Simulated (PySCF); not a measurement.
Compound: C3H6N (charge +1).
Numbering: `[CH:1]#[C:2][CH2:3][NH3+:4]` (hydrogens: H5 on C1; H6, H7 on C3; H8, H9, H10 on N4)

A PySCF run (density fitting, gas phase, GFN2-xTB geometry) gave HOMO -13.99 eV, LUMO -3.79 eV and E = -172.243 Eh.

Question: Which of these levels was it?
A. LDA/pcSseg-1
B. PBE0/pcSseg-1
C. CAM-B3LYP/6-31G-J
D. PBE0/def2-SVPD
E. OPBE/IGLO-III

Answer: C. It is CAM-B3LYP/6-31G-J. All candidates on this geometry:

| level and settings | kind | basis functions | SCF cycles | E (Eh) | HOMO (eV) | LUMO (eV) |
| --- | --- | --- | --- | --- | --- | --- |
| OPBE/IGLO-III | GGA | 200 | 15 | -172.3480 | -11.55 | -6.25 |
| LDA/pcSseg-1 | LDA | 98 | 14 | -170.7728 | -11.73 | -6.36 |
| PBE0/def2-SVPD, fitting basis def2-universal-jkfit | global hybrid | 128 | 10 | -172.0228 | -12.81 | -5.31 |
| PBE0/pcSseg-1 | global hybrid | 98 | 14 | -172.1164 | -12.82 | -5.28 |
| CAM-B3LYP/6-31G-J, start guess atom | range-separated hybrid | 72 | 10 | -172.2426 | -13.99 | -3.79 |

The nearest other candidate, by the summed differences of HOMO and LUMO, is PBE0/pcSseg-1: its HOMO differs by +1.17 eV and its LUMO by -1.49 eV. Cycle counts include a coarse-grid stage where the run had one.

Wall times with 10 atoms in the input: CAM-B3LYP/6-31G-J NMR shielding, 4.8 s; LDA/pcSseg-1 NMR shielding, 6.2 s; PBE0/def2-SVPD indirect spin-spin coupling, 6.9 s; PBE0/pcSseg-1 NMR shielding, 16 s; OPBE/IGLO-III NMR shielding, 18 s. They ran on one thread of Intel Xeon Platinum 8488C (where recorded). Each time covers all that its run computed. Some hosts were shared with other jobs.
